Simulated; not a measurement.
## How the smallest direct gap on the k points sampled of A-type hexagonal La₂O₃ moves with the method

No measured value is used here.

```json
[
 {"level (code)": "LDA+SOC", "value (eV)": "3.81", "cell (Å³/atom)": "16.43"},
 {"level (code)": "PBE", "value (eV)": "3.96", "cell (Å³/atom)": "16.64"},
 {"level (code)": "PBE+SOC", "value (eV)": "3.95", "cell (Å³/atom)": "16.64"},
 {"level (code)": "PBEsol", "value (eV)": "___", "cell (Å³/atom)": "16.43"},
 {"level (code)": "revPBE", "value (eV)": "4.04", "cell (Å³/atom)": "16.98"},
 {"level (code)": "rVV10", "value (eV)": "___", "cell (Å³/atom)": "16.82"},
 {"level (code)": "r²SCAN", "value (eV)": "4.35", "cell (Å³/atom)": "16.43"},
 {"level (code)": "r²SCAN+SOC", "value (eV)": "4.33", "cell (Å³/atom)": "16.43"},
 {"level (code)": "r²SCAN+rVV10", "value (eV)": "___", "cell (Å³/atom)": "16.24"},
 {"level (code)": "dielectric-dependent PBE hybrid", "value (eV)": "___", "cell (Å³/atom)": "16.43"},
 {"level (code)": "dielectric-dependent PBEsol hybrid", "value (eV)": "5.65", "cell (Å³/atom)": "15.96"},
 {"level (code)": "Hartree–Fock", "value (eV)": "13.18", "cell (Å³/atom)": "16.43"}
]
```

Fill in the missing entries.


- PBEsol, value (eV): 3.86
- rVV10, value (eV): 3.83
- r²SCAN+rVV10, value (eV): 4.29
- dielectric-dependent PBE hybrid, value (eV): 5.79

At these levels the smallest gap is indirect and lower: LDA+SOC 3.69, PBE 3.83, PBE+SOC 3.82, PBEsol 3.75, revPBE 3.86, rVV10 3.73, r²SCAN 4.23, r²SCAN+SOC 4.21, r²SCAN+rVV10 4.17, dielectric-dependent PBE hybrid 5.65, dielectric-dependent PBEsol hybrid 5.55, Hartree–Fock 13.04 eV. Computed values are for a static lattice. Levels without +SOC have no spin–orbit coupling; where heavier elements are present it shifts gaps, mostly down, and can invert bands.  The dielectric-dependent PBE hybrid took an exact-exchange fraction of 0.209 (1/ε∞ as computed). The dielectric-dependent PBEsol hybrid took an exact-exchange fraction of 0.205 (1/ε∞ as computed). Values are at the level's own equilibrium cell; LDA+SOC at the measured cell (atoms relaxed with PBEsol); PBEsol at the measured cell (atoms relaxed with PBEsol); dielectric-dependent PBE hybrid at the measured cell (atoms relaxed with PBEsol); dielectric-dependent PBEsol hybrid at the PBEsol cell; Hartree–Fock at the measured cell (atoms relaxed with PBEsol). Cutoffs and k meshes differ between the levels. The program's density-functional and Hartree–Fock values are scalar-relativistic unless marked +SOC, with PAW data made under PBE.
